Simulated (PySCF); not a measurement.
# C2N2 (bisisocyanide): levels of theory compared

We compute a comparison of 4 runs (HF/cc-pVDZ, HF/aug-cc-pVDZ, HF/cc-pVTZ, HF/aug-cc-pVTZ) of C2N2 (bisisocyanide). 

Program for the calculation: PySCF 2.14.0.

**1. The structure to begin with**

C2N2 has 4 atoms, charge 0, and is taken as a singlet. As SMILES, `[C-]#[N+][N+]#[C-]`. The coordinates come from a GFN2-xTB relaxation.

Bond lengths: C1–N2 1.168 Å, N2–N3 1.267 Å, N3–C4 1.168 Å. Angles: C1–N2–N3 180.0°, N2–N3–C4 180.0°.

**2. The charge distribution at HF/cc-pVDZ (run 1)**

input.py reads:

```python
# bisisocyanide
import numpy
from pyscf import gto, scf, lo

mol = gto.Mole()
mol.atom = [
    ('C', (-0.609790, 1.674090, 0.264450)),
    ('N', (-0.214360, 0.588630, 0.092920)),
    ('N', (0.214160, -0.588700, -0.093000)),
    ('C', (0.609980, -1.674030, -0.264370)),
]
mol.basis = 'cc-pvdz'
mol.max_memory = 1860
mol.verbose = 3
mol.build()

hf = scf.RHF(mol)
hf.conv_tol = 1e-10
hf.kernel()
if not hf.converged:
    hf = hf.newton().run(hf.mo_coeff, hf.mo_occ)

e_final = hf.e_tot
print('E = %.10f Eh' % e_final)
dip = hf.dip_moment()
pop, q = hf.mulliken_pop()
quad = hf.quad_moment()
occ = hf.mo_coeff[:, hf.mo_occ > 0]
iaos = lo.vec_lowdin(lo.iao.iao(mol, occ), hf.get_ovlp())
c = iaos.T @ hf.get_ovlp() @ occ
pop_iao, q_iao = scf.hf.mulliken_pop(lo.iao.reference_mol(mol), (c * hf.mo_occ[hf.mo_occ > 0]) @ c.T, numpy.eye(c.shape[0]), verbose=0)
print('IAO charges', numpy.round(q_iao, 4))
```

The run is started by

```console
OMP_NUM_THREADS=1 python input.py
```

Log:

```text
converged SCF energy = -184.501817461382
[... 1 line left out ...]
Dipole moment(X, Y, Z, Debye): -0.00017,  0.00002, -0.00005
[... 64 lines left out ...]
IAO charges [ 0.0665 -0.0665 -0.0665  0.0665]
```

Wall time 0.99 s (1 thread of Arm Neoverse V1, shared host); peak memory 0.12 GiB.

Atomic charges (e):

```tsv
atom	Mulliken	IAO
C1	+0.042	+0.067
N2	-0.042	-0.067
N3	-0.042	-0.067
C4	+0.042	+0.067
```

**3. The charge distribution at HF/aug-cc-pVDZ (run 2)**

start.xyz reads:

```xyz
4
C2N2
C     -0.609790     1.674090     0.264450
N     -0.214360     0.588630     0.092920
N      0.214160    -0.588700    -0.093000
C      0.609980    -1.674030    -0.264370
```

job.py reads:

```python
import numpy
from pyscf import gto, scf, lo

mol = gto.Mole()
mol.atom = 'start.xyz'
mol.max_memory = 1860
mol.verbose = 3
mol.basis = 'aug-cc-pvdz'
mol.build()

hf = scf.RHF(mol)
hf.conv_tol = 1e-10
hf.kernel()
if not hf.converged:
    hf = hf.newton().run(hf.mo_coeff, hf.mo_occ)

e_tot = hf.e_tot
print('E = %.10f Eh' % e_tot)
dip = hf.dip_moment()
pop, q = hf.mulliken_pop()
quad = hf.quad_moment()
occ = hf.mo_coeff[:, hf.mo_occ > 0]
iaos = lo.vec_lowdin(lo.iao.iao(mol, occ), hf.get_ovlp())
c = iaos.T @ hf.get_ovlp() @ occ
pop_iao, q_iao = scf.hf.mulliken_pop(lo.iao.reference_mol(mol), (c * hf.mo_occ[hf.mo_occ > 0]) @ c.T, numpy.eye(c.shape[0]), verbose=0)
print('IAO charges', numpy.round(q_iao, 4))
```

The run is started by

```console
OMP_NUM_THREADS=1 python job.py
```

Log:

```text
converged SCF energy = -184.507480816429
[... 1 line left out ...]
Dipole moment(X, Y, Z, Debye): -0.00017,  0.00002, -0.00005
[... 100 lines left out ...]
IAO charges [ 0.0617 -0.0617 -0.0617  0.0617]
```

Wall time 1.7 s (1 thread of Arm Neoverse V1, shared host); peak memory 0.18 GiB.

Atomic charges (e):

```tsv
atom	Mulliken	IAO
C1	-0.336	+0.062
N2	+0.336	-0.062
N3	+0.336	-0.062
C4	-0.336	+0.062
```

Run 3 isn't shown in full; the table further down has it.

**4. The charge distribution at HF/aug-cc-pVTZ (run 4)**

input.py reads:

```python
import numpy
from pyscf import gto, scf, lo

molecule = gto.M(
    atom='''
C     -1.152336     3.163572     0.499738
N     -0.405082     1.112349     0.175593
N      0.404704    -1.112482    -0.175745
C      1.152695    -3.163458    -0.499587
''',
    max_memory=1860,
    basis='aug-cc-pvtz',
    unit='bohr',
    verbose=3,
)

myscf = molecule.RHF()
myscf.conv_tol = 1e-10
myscf.kernel()
if not myscf.converged:
    myscf = myscf.newton().run(myscf.mo_coeff, myscf.mo_occ)

e_tot = myscf.e_tot
print('Final energy', e_tot)
dip = myscf.dip_moment()
pop, q = myscf.mulliken_pop()
quad = myscf.quad_moment()
occ = myscf.mo_coeff[:, myscf.mo_occ > 0]
iaos = lo.vec_lowdin(lo.iao.iao(molecule, occ), myscf.get_ovlp())
c = iaos.T @ myscf.get_ovlp() @ occ
pop_iao, q_iao = scf.hf.mulliken_pop(lo.iao.reference_mol(molecule), (c * myscf.mo_occ[myscf.mo_occ > 0]) @ c.T, numpy.eye(c.shape[0]), verbose=0)
print('IAO charges', numpy.round(q_iao, 4))
```

The run is started by

```console
OMP_NUM_THREADS=1 python input.py
```

Log:

```text
converged SCF energy = -184.551068648445
Final energy -184.55106864844453
Dipole moment(X, Y, Z, Debye): -0.00017,  0.00003, -0.00005
[... 192 lines left out ...]
IAO charges [ 0.0635 -0.0635 -0.0635  0.0635]
```

Wall time 13 s (1 thread of Arm Neoverse V1, shared host); peak memory 1.2 GiB.

Atomic charges (e):

```tsv
atom	Mulliken	IAO
C1	-0.396	+0.064
N2	+0.396	-0.064
N3	+0.396	-0.064
C4	-0.396	+0.064
```

**5. The series**

```tsv
run	level	energy (Eh)	dipole moment (D)	HOMO energy (eV)	LUMO energy (eV)	wall time
1	HF/cc-pVDZ	-184.501817	0.00	-13.12	2.63	0.99 s
2	HF/aug-cc-pVDZ	-184.507481	0.00	-13.24	1.57	1.7 s
3	HF/cc-pVTZ	-184.549778	0.00	-13.19	2.38	3.3 s
4	HF/aug-cc-pVTZ	-184.551069	0.00	-13.22	1.43	13 s
```

Convergence of the total energy of singlet C2N2 with the basis set, against the last point:

```tsv
basis set	from the last (mEh)	wall time
cc-pVDZ	+49.251	0.99 s
aug-cc-pVDZ	+43.588	1.7 s
cc-pVTZ	+1.291	3.3 s
aug-cc-pVTZ	+0.000	13 s
```

Convergence of the HOMO energy of singlet C2N2 with the basis set, against the last point:

```tsv
basis set	from the last (eV)	wall time
cc-pVDZ	+0.0963	0.99 s
aug-cc-pVDZ	-0.0253	1.7 s
cc-pVTZ	+0.0296	3.3 s
aug-cc-pVTZ	+0.0000	13 s
```

**6. What came out**

```
            quantity          value
 run 4: total energy  -184.55107 Eh
run 4: dipole moment         0.00 D
  run 4: HOMO energy      -13.22 eV
  run 4: LUMO energy        1.43 eV
run 4: HOMO–LUMO gap       14.64 eV
```

In words: For the total energy of singlet C2N2 to stay within 10 mEh of the last point, cc-pVTZ is the first point of the series from which all later ones do (3.3 s against 13 s). For the total energy of singlet C2N2 to stay within 2 mEh of the last point, cc-pVTZ is the first point of the series from which all later ones do (3.3 s against 13 s). For the HOMO energy of singlet C2N2 to stay within 0.05 eV of the last point, aug-cc-pVDZ is the first point of the series from which all later ones do (1.7 s against 13 s). The HOMO–LUMO gap runs from 14.64 eV (HF/aug-cc-pVTZ) to 15.75 eV (HF/cc-pVDZ). All runs together took 19 s, the longest 13 s.
